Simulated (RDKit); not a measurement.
**C6H12 (4-methyl-1-pentene) at UFF**

Wanted: a geometry optimisation of C6H12 (4-methyl-1-pentene). The job is set up through a Python script.

Program for the calculation: RDKit 2026.09.1.

**1. The structure to begin with**

C6H12 has 18 atoms, charge 0, and is taken as a singlet. SMILES: `C=CCC(C)C`. The coordinates come from a GFN2-xTB relaxation. This is one conformer, not always the lowest. The run starts from this shape.

Some bond lengths: C1–C2 1.320 Å, C2–C3 1.495 Å, C3–C4 1.539 Å, C4–C5 1.527 Å, C4–C6 1.526 Å, C1–H7 1.078 Å, C1–H8 1.077 Å, C2–H9 1.081 Å, C3–H10 1.094 Å, C3–H11 1.092 Å, C4–H12 1.097 Å, C5–H13 1.087 Å, C5–H14 1.088 Å, C5–H15 1.088 Å, C6–H16 1.088 Å, C6–H17 1.088 Å. Some angles: C1–C2–C3 124.3°, C2–C3–C4 113.4°, C3–C4–C5 111.9°, C3–C4–C6 110.6°, C5–C4–C6 110.6°, C1–C2–H9 120.0°, C3–C2–H9 115.7°, C2–C1–H7 121.7°, C2–C1–H8 122.2°, C2–C3–H10 108.8°.

**2. A structure relaxation at UFF**

The input, mol.xyz:

```xyz
18

C     -0.632130     0.079210     2.466890
C      0.286330     0.008530     1.521770
C      0.286090    -1.002280     0.420110
C      0.107850    -0.383720    -0.978180
C      1.271890     0.532290    -1.349460
C     -1.217250     0.368180    -1.068560
H     -1.462610    -0.607400     2.502180
H     -0.595660     0.820440     3.247430
H      1.111440     0.707650     1.516500
H      1.235480    -1.545730     0.439800
H     -0.518500    -1.721190     0.590720
H      0.085660    -1.211770    -1.697380
H      1.278490     1.421600    -0.724510
H      2.222560     0.016390    -1.230940
H      1.182850     0.849610    -2.386360
H     -1.232570     1.192830    -0.359470
H     -2.050100    -0.293470    -0.840780
H     -1.359820     0.768840    -2.069780
```

The input, ff.py:

```python
# UFF minimise with RDKit
import json
import numpy as np
from rdkit import Chem
from rdkit.Chem import AllChem
from rdkit.Chem import rdDetermineBonds

molecule = Chem.MolFromXYZFile("mol.xyz")
rdDetermineBonds.DetermineBonds(molecule, charge=0)
print("perceived SMILES:", Chem.MolToSmiles(Chem.RemoveHs(molecule)))
symbols = [a.GetSymbol() for a in molecule.GetAtoms()]
start = molecule.GetConformer().GetPositions().copy()

ff = AllChem.UFFGetMoleculeForceField(molecule)
e0 = ff.CalcEnergy()
print(f"start   E = {e0:.5f} kcal/mol")
path, flag, n = [], 1, 0
while flag and n < 2000:
    flag = ff.Minimize(maxIts=20, forceTol=0.0001)
    n += 20
    path.append((n, ff.CalcEnergy(), molecule.GetConformer().GetPositions().tolist()))
    print(f"{n:5d}   E = {path[-1][1]:.5f} kcal/mol")
print("converged" if flag == 0 else "iteration limit reached")
final = molecule.GetConformer().GetPositions()
for a, p in zip(symbols, final):
    print(f"{a:<2} {p[0]:11.5f} {p[1]:11.5f} {p[2]:11.5f}")
print(f"energy gained {e0 - path[-1][1]:.4f} kcal/mol")
json.dump(dict(symbols=symbols, start=start.tolist(), start_energy=e0, energy=path[-1][1], final=final.tolist(), path=path, success=flag == 0), open("results.json", "w"))
```

Launch:

```console
$ python ff.py
```

Standard output:

```text
perceived SMILES: C=CCC(C)C
start   E = 9.46638 kcal/mol
   20   E = 6.75135 kcal/mol
   40   E = 6.65461 kcal/mol
   60   E = 6.59551 kcal/mol
   80   E = 6.57041 kcal/mol
  100   E = 6.55458 kcal/mol
  120   E = 6.54398 kcal/mol
  140   E = 6.53675 kcal/mol
  160   E = 6.53103 kcal/mol
  180   E = 6.52866 kcal/mol
  200   E = 6.52664 kcal/mol
  220   E = 6.52570 kcal/mol
  240   E = 6.52498 kcal/mol
  260   E = 6.52461 kcal/mol
  280   E = 6.52412 kcal/mol
  300   E = 6.52400 kcal/mol
  320   E = 6.52386 kcal/mol
  340   E = 6.52381 kcal/mol
  360   E = 6.52378 kcal/mol
  380   E = 6.52377 kcal/mol
  400   E = 6.52375 kcal/mol
  420   E = 6.52375 kcal/mol
  440   E = 6.52374 kcal/mol
  460   E = 6.52374 kcal/mol
  480   E = 6.52374 kcal/mol
  500   E = 6.52374 kcal/mol
  520   E = 6.52374 kcal/mol
  540   E = 6.52374 kcal/mol
  560   E = 6.52374 kcal/mol
converged
C     -0.65980     0.22489     2.29599
C      0.41706    -0.09182     1.57133
C      0.34573    -1.06522     0.42192
C      0.10288    -0.38432    -0.94305
C      1.22801     0.59535    -1.30426
C     -1.26558     0.30687    -1.01038
H     -1.62842    -0.21615     2.08119
H     -0.57488     0.93457     3.11236
H      1.36974     0.37255     1.80827
H      1.30718    -1.62124     0.37928
H     -0.44691    -1.82321     0.60917
H      0.10416    -1.18790    -1.71273
H      1.24346     1.45845    -0.60513
H      2.21187     0.08123    -1.26376
H      1.08070     0.97942    -2.33623
H     -1.30451     1.18102    -0.32656
H     -2.07053    -0.40641    -0.73253
H     -1.46016     0.66194    -2.04488
energy gained 2.9426 kcal/mol
```

Wall time 0.16 s (1 thread of Arm Neoverse V2, shared host).

Steps, from the record of the run:

```csv
step,energy from the first frame kept (eV)
20,0.0000
60,-0.0068
100,-0.0085
140,-0.0093
180,-0.0097
220,-0.0098
260,-0.0098
300,-0.0099
340,-0.0099
380,-0.0099
420,-0.0099
460,-0.0099
500,-0.0099
540,-0.0099
560,-0.0099
```

After the run. Some bond lengths: C1–C2 1.336 Å, C2–C3 1.508 Å, C3–C4 1.545 Å, C4–C5 1.535 Å, C4–C6 1.535 Å, C1–H7 1.086 Å, C1–H8 1.085 Å, C2–H9 1.086 Å, C3–H10 1.111 Å, C3–H11 1.113 Å, C4–H12 1.113 Å, C5–H13 1.111 Å, C5–H14 1.111 Å, C5–H15 1.111 Å, C6–H16 1.111 Å, C6–H17 1.111 Å. Some angles: C1–C2–C3 121.9°, C2–C3–C4 113.4°, C3–C4–C5 112.0°, C3–C4–C6 112.2°, C5–C4–C6 110.8°, C1–C2–H9 119.2°, C3–C2–H9 118.9°, C2–C1–H7 121.0°, C2–C1–H8 120.0°, C2–C3–H10 108.1°.

**3. What came out**

Level: UFF.

```
                      quantity       value
steric energy (arbitrary zero)  0.01040 Eh
```

What this shows: At the final geometry: Some bond lengths: C1–C2 1.336 Å, C2–C3 1.508 Å, C3–C4 1.545 Å, C4–C5 1.535 Å, C4–C6 1.535 Å, C1–H7 1.086 Å, C1–H8 1.085 Å, C2–H9 1.086 Å, C3–H10 1.111 Å, C3–H11 1.113 Å, C4–H12 1.113 Å, C5–H13 1.111 Å, C5–H14 1.111 Å, C5–H15 1.111 Å, C6–H16 1.111 Å, C6–H17 1.111 Å. Some angles: C1–C2–C3 121.9°, C2–C3–C4 113.4°, C3–C4–C5 112.0°, C3–C4–C6 112.2°, C5–C4–C6 110.8°, C1–C2–H9 119.2°, C3–C2–H9 118.9°, C2–C1–H7 121.0°, C2–C1–H8 120.0°, C2–C3–H10 108.1°. The optimisation took 560 steps and changed the energy by -0.128 eV.
